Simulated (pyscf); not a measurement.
**Concerted two-bond exchange: H₃Si–SH (SMILES [SiH3]S) -> H₃Si–SH (SMILES [SiH3]S)**

Gas phase, singlet surface, charge 0. Bonds broken: S1–H4, Si2–H3. Bonds formed: S1–H3, Si2–H4. Structures and frequencies: ωB97X-D3(BJ)/def2-SVP in PySCF. MP2 and CC: frozen core, UHF for open shells. ΔMP2 is the change of the MP2 total energy from the triple- to the quadruple-zeta basis.

Transition state (Å):

```xyz
6

S     -0.5992     1.3674     0.2119
Si     0.5134    -0.1859    -0.1129
H      1.1352     1.9072    -0.1258
H     -1.6219    -0.1655     0.3418
H      0.7294    -0.7754    -1.4525
H      1.2399    -0.9122     0.9517
```

One imaginary mode, 2530i cm⁻¹; descent along it reached the two sides named.

```csv
bond,change,reactant side (Å),saddle,product side
S1–H4,breaks,1.348,1.847,2.9
Si2–H3,breaks,1.487,2.184,2.6
S1–H3,forms,2.9,1.848,1.348
Si2–H4,forms,2.6,2.183,1.487
```

Electronic energies relative to the reactant's lowest minimum found (eV):

| level | barrier | reaction energy | reverse barrier |
|---|---|---|---|
| ωB97X-D3(BJ)/def2-TZVP | 5.36 | 0.00 | 5.36 |
| PBE/def2-TZVP | 4.80 | 0.00 | 4.80 |
| r²SCAN/def2-TZVP | 5.07 | 0.00 | 5.07 |
| B3LYP-D3(BJ)/def2-TZVP | 5.04 | 0.00 | 5.04 |
| PBE0-D3(BJ)/def2-TZVP | 5.12 | 0.00 | 5.12 |
| M06-2X/def2-TZVP | 5.23 | 0.00 | 5.23 |
| ωB97M-D3(BJ)/def2-TZVP | 5.20 | 0.00 | 5.20 |
| HF/def2-TZVP | 5.91 | 0.00 | 5.91 |
| MP2/def2-QZVPP | 5.38 | 0.00 | 5.38 |
| CCSD/def2-TZVPP | 5.41 | 0.00 | 5.41 |
| CCSD(T)/def2-TZVPP | 5.26 | 0.00 | 5.26 |
| CCSD(T)/def2-TZVPP + ΔMP2(QZVPP) | 5.21 | 0.00 | 5.21 |

With CCSD(T)/def2-TZVPP + ΔMP2(QZVPP) energies and thermal terms (ideal gas, 1 atm, RRHO with modes under 100 cm⁻¹ raised to 100, one conformer, R ln 2 for rigid chiral ones), in eV:

```
T (K)   ΔH‡   ΔG‡    ΔH    ΔG
-----  ----  ----  ----  ----
298    5.00  5.03  0.00  0.00
600    5.00  5.06  0.00  0.00
900    5.00  5.08  0.00  0.00
1200   5.00  5.11  0.00  0.00
```

The same reactants have a lower exit, to H₂Si=S + H₂ (barrier +2.36 eV at ωB97M-D3(BJ), against +5.20 eV here). One saddle was located; it need not be the lowest between these sides. The CCSD(T) − MP2 part came from the unnamed code, without density fitting, on the same reference.
